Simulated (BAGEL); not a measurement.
# C2HCl2 (SMILES [CH]=C(Cl)Cl): ROHF/6-311+G(d,p) (density fitting with qzvpp-jkfit)

Aim: the energy change on altering one bond length of C2HCl2 at ROHF/6-311+G** (density fitting with qzvpp-jkfit), from 2 runs. 

The calculation is run with BAGEL 1.2.2.

4 further runs of the same task are left out: 3 that didn't finish, 1 set aside as unsound or not needed.

### 1 The system as given

C2HCl2: 5 atoms, total charge 0, spin state doublet. As SMILES, `[CH]=C(Cl)Cl`. The shape is that of a GFN2-xTB optimisation.

Bond lengths: C1–C2 1.276 Å, C2–Cl3 1.716 Å, C2–Cl4 1.799 Å, C1–H5 1.057 Å. Angles: C1–C2–Cl3 126.8°, C1–C2–Cl4 121.6°, Cl3–C2–Cl4 111.6°, C2–C1–H5 146.9°.

### 2 A single-point energy at ROHF/6-311+G(d,p) (density fitting with qzvpp-jkfit)

input.json

```json
{ "bagel": [

{
  "title": "molecule",
  "basis": "6-311+gss.json",
  "df_basis": "qzvpp-jkfit",
  "angstrom": "true",
  "geometry": [
    { "atom": "C", "xyz": [      -0.005870,       0.986130,       0.121480 ] },
    { "atom": "C", "xyz": [       0.156830,      -0.278840,       0.073800 ] },
    { "atom": "Cl", "xyz": [       1.405880,      -1.182510,       0.827250 ] },
    { "atom": "Cl", "xyz": [      -0.968320,      -1.340400,      -0.844390 ] },
    { "atom": "H", "xyz": [      -0.588520,       1.815610,      -0.178140 ] }
  ]
},

{ "title": "rohf", "charge": 0, "nopen": 1 },

{ "title": "print", "file": "orbitals.molden", "orbitals": "true" }

]}
```

The basis set 6-311+G** is read from a file made from the Basis Set Exchange's data (not shown).

Launch:

```console
$ BAGEL_NUM_THREADS=1 BAGEL input.json > input.out
```

Log:

```text
* using 1 threads per process

  ===============================================================
  ===============================================================

  *** Geometry ***

  { "atom" : "C", "xyz" : [     -0.011093,      1.863516,      0.229564 ] },
  { "atom" : "C", "xyz" : [      0.296366,     -0.526931,      0.139462 ] },
  { "atom" : "Cl", "xyz" : [      2.656728,     -2.234620,      1.563276 ] },
  { "atom" : "Cl", "xyz" : [     -1.829860,     -2.532989,     -1.595666 ] },
  { "atom" : "H", "xyz" : [     -1.112142,      3.431006,     -0.336636 ] },

  Number of auxiliary basis functions:      424

  Since a DF basis is specified, we compute 2- and 3-index integrals:
    o Being stored without compression. Storage requirement is 0.041 GB

  Number of basis functions:      110
  Number of electrons      :       47

    * METHOD: MOLECULE                             0.20

  *** Open-shell HF ***

  === Nuclear Repulsion ===
   178.7177314370

      * DIIS with orbital gradients will be used.

  === ROHF iteration (6-311+gss.json) ===
      0       -995.12871336          0.02181147           0.15
      1       -995.21926248          0.00886485           0.15
      2       -995.23373020          0.00375155           0.15
      3       -995.23711267          0.00153271           0.15
      4       -995.23828848          0.00065742           0.15
      5       -995.23857950          0.00028486           0.15
      6       -995.23865125          0.00010206           0.16
      7       -995.23868414          0.00003993           0.17
      8       -995.23868758          0.00001270           0.15
      9       -995.23869065          0.00000423           0.16
     10       -995.23869099          0.00000173           0.15
     11       -995.23869105          0.00000076           0.16
     12       -995.23869108          0.00000031           0.15
     13       -995.23869109          0.00000011           0.15
     14       -995.23869110          0.00000004           0.16
     15       -995.23869110          0.00000002           0.15
     16       -995.23869110          0.00000001           0.16
     17       -995.23869110          0.00000001           0.15
    * SCF iteration converged.

    * S^2 (ROHF) is 0.7500

    * Permanent dipole moment:
           (    0.132183,    -0.696856,     0.003206) a.u.

    * METHOD: ROHF                                 2.95

    * METHOD: PRINT                                0.03

  ===============================================================
```

Wall time 3.3 s (1 thread of Arm Neoverse V1, shared host); peak memory 0.13 GiB.

### 3 The distorted shape, same level

job.json

```json
{ "bagel": [

{
  "title": "molecule",
  "basis": "6-311+gss.json",
  "df_basis": "qzvpp-jkfit",
  "angstrom": true,
  "geometry": [
    { "atom": "C", "xyz": [    0.894268,    1.835395,    0.856046 ] },
    { "atom": "C", "xyz": [    1.056968,    0.570425,    0.808366 ] },
    { "atom": "Cl", "xyz": [    2.306018,   -0.333245,    1.561816 ] },
    { "atom": "Cl", "xyz": [   -0.968320,   -1.340400,   -0.844390 ] },
    { "atom": "H", "xyz": [    0.311618,    2.664875,    0.556426 ] }
  ]
},
{ "title": "rohf", "nopen": 1 },
{ "title": "print", "file": "orbitals.molden", "orbitals": true }

]}
```

The basis set 6-311+G** is read from a file made from the Basis Set Exchange's data (not shown).

Launch:

```console
$ BAGEL_NUM_THREADS=1 BAGEL job.json > job.out
```

Log:

```text
* using 1 threads per process

  ===============================================================
  ===============================================================

  *** Geometry ***

  { "atom" : "C", "xyz" : [      1.689922,      3.468394,      1.617692 ] },
  { "atom" : "C", "xyz" : [      1.997380,      1.077947,      1.527590 ] },
  { "atom" : "Cl", "xyz" : [      4.357742,     -0.629742,      2.951404 ] },
  { "atom" : "Cl", "xyz" : [     -1.829860,     -2.532989,     -1.595666 ] },
  { "atom" : "H", "xyz" : [      0.588873,      5.035884,      1.051493 ] },

  Number of auxiliary basis functions:      424

  Since a DF basis is specified, we compute 2- and 3-index integrals:
    o Being stored without compression. Storage requirement is 0.041 GB

  Number of basis functions:      110
  Number of electrons      :       47

    * METHOD: MOLECULE                             0.19

  *** Open-shell HF ***

  === Nuclear Repulsion ===
   141.8754775942

      * DIIS with orbital gradients will be used.

  === ROHF iteration (6-311+gss.json) ===
      0       -994.91606465          0.02502510           0.15
      1       -994.93720967          0.03081764           0.16
      2       -994.99234161          0.02292251           0.15
      3       -995.12592619          0.00759964           0.16
      4       -995.15251284          0.00488932           0.16
      5       -995.16480572          0.00251675           0.16
      6       -995.16801717          0.00105174           0.16
      7       -995.16828385          0.00048263           0.15
      8       -995.16835356          0.00036484           0.16
      9       -995.16841956          0.00018623           0.16
     10       -995.16845006          0.00006326           0.15
     11       -995.16845153          0.00002765           0.16
     12       -995.16845178          0.00000853           0.16
     13       -995.16845176          0.00000328           0.16
     14       -995.16845177          0.00000137           0.16
     15       -995.16845177          0.00000060           0.16
[... 61 lines of this table left out ...]
     77       -995.16845175          0.00000001           0.15
     78       -995.16845175          0.00000001           0.16
     79       -995.16845175          0.00000001           0.16
     80       -995.16845175          0.00000001           0.16
     81       -995.16845175          0.00000002           0.16
     82       -995.16845175          0.00000001           0.16
     83       -995.16845175          0.00000001           0.16
     84       -995.16845175          0.00000001           0.16
    * SCF iteration converged.

    * S^2 (ROHF) is 0.7500

    * Permanent dipole moment:
           (    0.152735,    -0.573305,     0.033315) a.u.

    * METHOD: ROHF                                13.85

    * METHOD: PRINT                                0.03

  ===============================================================
```

Wall time 14 s (1 thread of Arm Neoverse V1, shared host); peak memory 0.13 GiB.

### 4 What came out

Level: ROHF/6-311+G** (density fitting with qzvpp-jkfit).

| quantity | value |
| --- | --- |
| first shape: total energy | -995.23869 Eh |
| first shape: dipole moment | 1.80 D |
| first shape: ⟨S²⟩ | 0.750 |
| distorted shape: total energy | -995.16845 Eh |
| distorted shape: dipole moment | 1.51 D |
| distorted shape: ⟨S²⟩ | 0.750 |
| energy change with the C2–Cl4 bond stretched from 1.799 to 3.238 Å | 1.911 eV |

What this shows: With the C2–Cl4 bond stretched from 1.799 to 3.238 Å the energy rises by 1.91 eV (44 kcal/mol). The first shape isn't relaxed at this level, so the change isn't measured from a minimum.
